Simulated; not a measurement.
# Nudged elastic band run: ClH₄NSi

input.yaml

```yaml
crystal:
  periodic: [false, false, false]
  atoms:
    - { symbol: Si, position_ang: [0.237382, -0.004231, 0.349073] }
    - { symbol: H, position_ang: [-0.144511, 0.314404, 1.753845] }
    - { symbol: "N", position_ang: [1.956139, -0.176578, 0.278764] }
    - { symbol: H, position_ang: [2.357354, -0.462304, -0.610964] }
    - { symbol: H, position_ang: [2.513657, 0.578572, 0.670209] }
    - { symbol: Cl, position_ang: [-0.550441, 1.553833, -0.827077] }
    - { symbol: H, position_ang: [-0.383278, -1.256996, -0.166151] }
basis:
  gaussian: { orbitals: cc-pVDZ }
hamiltonian:
  xc: pbe0
  dispersion: d4
neb:
  order_check: false
  images: 5
  f_tol: 0.03
  max_iterations: 60
  final_atoms:
    - { symbol: Si, position_ang: [-0.46218246, -0.43804851, 0.19483183] }
    - { symbol: H, position_ang: [1.55799398, 0.51914598, 1.56943101] }
    - { symbol: "N", position_ang: [1.50213299, 0.02589648, 0.67624811] }
    - { symbol: H, position_ang: [2.10361775, -0.79897681, 0.73916951] }
    - { symbol: H, position_ang: [1.88421951, 0.6497155, -0.03926868] }
    - { symbol: Cl, position_ang: [-0.70073935, 1.60035509, -0.57053126] }
    - { symbol: H, position_ang: [0.10125958, -1.01138773, -1.12218152] }
  initial_path:
    images:
      - { positions_ang: [[0.237382, -0.004231, 0.349073], [-0.144511, 0.314404, 1.753845], [1.956139, -0.176578, 0.278764], [2.357354, -0.462304, -0.610964], [2.513657, 0.578572, 0.670209], [-0.550441, 1.553833, -0.827077], [-0.383278, -1.256996, -0.166151]] }
      - { positions_ang: [[0.15819274, -0.00039818, 0.23210225], [0.17585799, 0.20930803, 1.65031262], [1.95451657, -0.12083968, 0.35910489], [2.38568364, -0.61862837, -0.29423469], [2.49593637, 0.68725686, 0.56327668], [-0.696134, 1.6206468, -0.78855786], [-0.48775131, -1.23064545, -0.2743049]] }
      - { positions_ang: [[0.07900348, 0.00343463, 0.11513151], [0.49622698, 0.10421205, 1.54678024], [1.95289414, -0.06510136, 0.43944579], [2.41401328, -0.77495273, 0.02249462], [2.47821574, 0.79594171, 0.45634436], [-0.841827, 1.6874606, -0.75003872], [-0.59222463, -1.2042949, -0.38245879]] }
      - { positions_ang: [[-0.00018578, 0.00726745, -0.00183924], [0.81659597, -0.00088392, 1.44324786], [1.95127171, -0.00936304, 0.51978668], [2.44234293, -0.9312771, 0.33922393], [2.46049511, 0.90462657, 0.34941204], [-0.98752, 1.75427439, -0.71151959], [-0.69669794, -1.17794435, -0.49061269]] }
      - { positions_ang: [[-0.15418467, -0.14117121, 0.06371778], [1.06372864, 0.17245938, 1.48530891], [1.80155881, 0.00239014, 0.57194049], [2.32943453, -0.887177, 0.47253912], [2.26840324, 0.81965621, 0.2198518], [-0.89192645, 1.70296796, -0.66452348], [-0.4307121, -1.12242548, -0.70113563]] }
      - { positions_ang: [[-0.30818357, -0.28960986, 0.12927481], [1.31086131, 0.34580268, 1.52736996], [1.6518459, 0.01414331, 0.6240943], [2.21652614, -0.8430769, 0.60585432], [2.07631138, 0.73468585, 0.09029156], [-0.7963329, 1.65166153, -0.61752737], [-0.16472626, -1.06690661, -0.91165858]] }
      - { positions_ang: [[-0.46218246, -0.43804851, 0.19483183], [1.55799398, 0.51914598, 1.56943101], [1.50213299, 0.02589648, 0.67624811], [2.10361775, -0.79897681, 0.73916951], [1.88421951, 0.6497155, -0.03926868], [-0.70073935, 1.60035509, -0.57053126], [0.10125958, -1.01138773, -1.12218152]] }
```

Command:

```bash
$ dft run input.yaml --threads 1 --pin off --max-ram 2048MiB --backend cpu --events-out ev --progress --plain --runs-dir out
```

Output, in part (warnings, iteration lines, the closing report on the highest movable image, with atoms numbered from 0):

```
NEB end point (image 0): max|allowed force component| = 1.056e-2 eV/Å (the criterion of neb.relax_end_points is 1.000e-2)
NEB end point (image 6): max|allowed force component| = 2.361e-2 eV/Å (the criterion of neb.relax_end_points is 1.000e-2)
NEB iter   1: max|band force component| = 6.449e0 eV/Å  barrier→ = 4.0543 eV  barrier← = 2.9390 eV  Δτ_max = 0.1974 Å  (172 SCF iters)
NEB iter   2: max|band force component| = 2.339e0 eV/Å  barrier→ = 3.0451 eV  barrier← = 1.9298 eV  Δτ_max = 0.2000 Å  (135 SCF iters)
NEB iter   3: max|band force component| = 1.152e0 eV/Å  barrier→ = 2.8478 eV  barrier← = 1.7324 eV  Δτ_max = 0.1434 Å  (139 SCF iters)
NEB iter   4: max|band force component| = 8.027e-1 eV/Å  barrier→ = 2.9380 eV  barrier← = 1.8227 eV  Δτ_max = 0.0593 Å  (139 SCF iters)
NEB iter   5: max|band force component| = 1.335e0 eV/Å  barrier→ = 2.9131 eV  barrier← = 1.7977 eV  CI = image 3  Δτ_max = 0.1115 Å  (136 SCF iters)
NEB iter   6: max|band force component| = 4.101e-1 eV/Å  barrier→ = 3.0154 eV  barrier← = 1.9001 eV  CI = image 3  Δτ_max = 0.0296 Å  (139 SCF iters)
NEB iter   7: max|band force component| = 1.556e-1 eV/Å  barrier→ = 3.0032 eV  barrier← = 1.8879 eV  CI = image 3  Δτ_max = 0.1287 Å  (133 SCF iters)
NEB iter   8: max|band force component| = 3.109e-1 eV/Å  barrier→ = 2.9768 eV  barrier← = 1.8614 eV  CI = image 3  Δτ_max = 0.0645 Å  (135 SCF iters)
NEB iter   9: max|band force component| = 2.973e-1 eV/Å  barrier→ = 2.9587 eV  barrier← = 1.8434 eV  CI = image 3  Δτ_max = 0.0646 Å  (135 SCF iters)
NEB iter  10: max|band force component| = 2.790e-1 eV/Å  barrier→ = 2.9412 eV  barrier← = 1.8259 eV  CI = image 3  Δτ_max = 0.0646 Å  (134 SCF iters)
NEB iter  11: max|band force component| = 2.559e-1 eV/Å  barrier→ = 2.9273 eV  barrier← = 1.8120 eV  CI = image 3  Δτ_max = 0.0645 Å  (137 SCF iters)
NEB iter  12: max|band force component| = 1.917e-1 eV/Å  barrier→ = 2.9195 eV  barrier← = 1.8042 eV  CI = image 3  Δτ_max = 0.0646 Å  (136 SCF iters)
NEB iter  13: max|band force component| = 1.534e-1 eV/Å  barrier→ = 2.9182 eV  barrier← = 1.8029 eV  CI = image 3  Δτ_max = 0.0102 Å  (136 SCF iters)
NEB iter  14: max|band force component| = 8.120e-2 eV/Å  barrier→ = 2.9177 eV  barrier← = 1.8023 eV  CI = image 3  Δτ_max = 0.0083 Å  (111 SCF iters)
NEB iter  15: max|band force component| = 3.101e-2 eV/Å  barrier→ = 2.9174 eV  barrier← = 1.8021 eV  CI = image 3  Δτ_max = 0.0024 Å  (113 SCF iters)
NEB iter  16: max|band force component| = 8.129e-3 eV/Å  barrier→ = 2.9174 eV  barrier← = 1.8021 eV  CI = image 3  Δτ_max = 0.0000 Å  (216 SCF iters)
Total energy: -21945.48430585 eV, -806.4816730564 hartree
Atom 0 at    -0.136043     0.140001     0.355586 Å, force    -0.000581    -0.000060     0.001341 eV/Å
Atom 1 at     0.936463    -0.133058     1.557435 Å, force    -0.000335     0.001826    -0.004293 eV/Å
Atom 2 at     1.734226    -0.049993     0.415387 Å, force    -0.000570    -0.003314     0.004239 eV/Å
Atom 3 at     2.325811    -0.674085    -0.144453 Å, force     0.001343     0.000713    -0.001649 eV/Å
Atom 4 at     2.245627     0.794533     0.669215 Å, force     0.000018     0.000589    -0.000096 eV/Å
Atom 5 at    -0.654194     1.623899    -1.065631 Å, force     0.000009    -0.000773     0.000419 eV/Å
Atom 6 at    -0.465587    -1.154596    -0.339840 Å, force     0.000115     0.001018     0.000040 eV/Å
Dipole moment:     0.660896    -0.270866     0.166319 e Å
```

The forces met the threshold. Neighbouring images differ by up to 1.7 eV, so the band resolves the path poorly. A vibrational analysis at the climbing image gives one clearly imaginary mode, 1510i cm⁻¹: a first-order saddle point. The orbitals stay closed-shell, which can raise the energy where a bond breaks towards radicals; this wasn't checked here.

Final band (atoms are numbered from 1 in the order of the input):

```csv
image,path coordinate (Å),energy (eV),Si1–H2 (Å),H2–N3 (Å)
0,0.00,0.00,1.49,2.61
1,0.52,0.33,1.48,2.31
2,1.05,1.63,1.50,1.88
3,1.57,2.92,1.63,1.40
4,2.53,1.22,2.45,1.02
5,3.48,1.14,2.66,1.02
6,4.44,1.12,2.62,1.02
```

Time of the run: 3.4 min on 1 thread of Arm Neoverse V1, on a shared host, peak memory 0.14 GiB.
